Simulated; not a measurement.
A nudged elastic band was laid between two geometries of C3H4FN (9 atoms, charge 0, multiplicity 1).

Method: RKS B3LYP-D4/def2-SVP.

```json
{
  "movable images": "9",
  "climbing image": "from the first iteration",
  "spring": "5.0 eV/Å²",
  "optimiser": "fire",
  "start path": "IDPP",
  "force threshold": "0.05 eV/Å",
  "iteration limit": "27",
  "end points": "relaxed"
}
```

Image 0:

```xyz
9
Properties=species:S:1:pos:R:3
C 0.036 -1.172 -0.591
C 0.572 0.088 -0.001
F 1.921 0.124 0.141
C -0.146 1.116 0.420
N -0.820 2.122 0.648
H -1.058 -1.129 -0.683
H 0.303 -2.043 0.032
H 0.463 -1.335 -1.595
H -1.183 2.182 1.611
```

Image 10:

```xyz
9
Properties=species:S:1:pos:R:3
C -0.036 -1.227 -0.467
C 0.429 -0.087 0.375
F 1.279 -0.426 1.378
C 0.054 1.176 0.250
N -0.176 2.362 0.010
H -0.559 -1.980 0.148
H 0.823 -1.725 -0.947
H -0.721 -0.881 -1.254
H -1.005 2.741 0.490
```

What changes between the two ends?

No bond is made or broken. The dihedral H6–C1–C2–F3 goes from -180 to 59°. The two ends are copies of one structure, up to a mirror image or an exchange of like atoms.

What energy profile does the band end with?

The run converged. The highest image is number 5 of 0 to 10, 0.102 eV above the ends, which have the same energy within 2 meV. Another band between the same ends (9 images) ends at a top of the same energy, where a vibrational analysis finds 1 clearly imaginary mode.

| image | path coordinate (Å) | energy (eV) | dihedral H6–C1–C2–F3 (°) |
| --- | --- | --- | --- |
| 0 | 0.00 | 0.000 | -180 |
| 1 | 0.31 | 0.009 | 169 |
| 2 | 0.62 | 0.034 | 157 |
| 3 | 0.93 | 0.065 | 145 |
| 4 | 1.25 | 0.092 | 133 |
| 5 | 1.57 | 0.102 | 119 |
| 6 | 1.89 | 0.091 | 106 |
| 7 | 2.20 | 0.064 | 93 |
| 8 | 2.51 | 0.032 | 81 |
| 9 | 2.83 | 0.008 | 70 |
| 10 | 3.13 | 0.000 | 59 |

What is the geometry of the highest image?


```xyz
9
Properties=species:S:1:pos:R:3
C -0.035 -1.238 -0.468
C 0.507 -0.033 0.246
F 1.635 -0.243 0.977
C -0.013 1.183 0.247
N -0.415 2.340 0.111
H -1.055 -1.499 -0.144
H 0.621 -2.092 -0.239
H -0.048 -1.102 -1.561
H -1.108 2.638 0.814
```

Run time: 18 min on 1 thread of Intel(R) Xeon(R) Processor @ 2.50GHz (Skylake/Cascade Lake), with other jobs on the host, peak memory 0.19 GiB.
